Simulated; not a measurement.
`C[C@H]1C[C@@H]1C`, charge 0, multiplicity 1.

Problem. Give a relaxed structure at PBE0-D4/def2-TZVP (the Gaussian-basis code of the program). (Estimate.)

Solution. The calculation gave: 
Z-matrix (Å, degrees):
```
C
C 1 1.501
H 1 1.093 2 110.7
H 1 1.094 2 111.4 3 -119.8
H 1 1.094 2 111.5 3 119.7
C 2 1.501 1 120.2 3 -35.8
C 2 1.497 1 120.7 3 35.1
H 2 1.087 1 114.8 3 179.8
H 6 1.084 2 118.4 1 -142.5
H 6 1.084 2 117.6 1 1.8
C 7 1.501 2 120.7 1 141.2
H 7 1.087 2 114.9 1 -3.4
H 11 1.094 7 111.4 2 -84.6
H 11 1.094 7 111.5 2 154.8
H 11 1.093 7 110.7 2 35.1
```
Point group C2.
This is one stationary point; other conformers may exist.

Wall time of a run on this molecule (15 atoms): PBE0-D4/def2-TZVP relaxation, 32 s. It ran on 4 threads of Arm Neoverse N1. The host was shared, and the program was a development build.
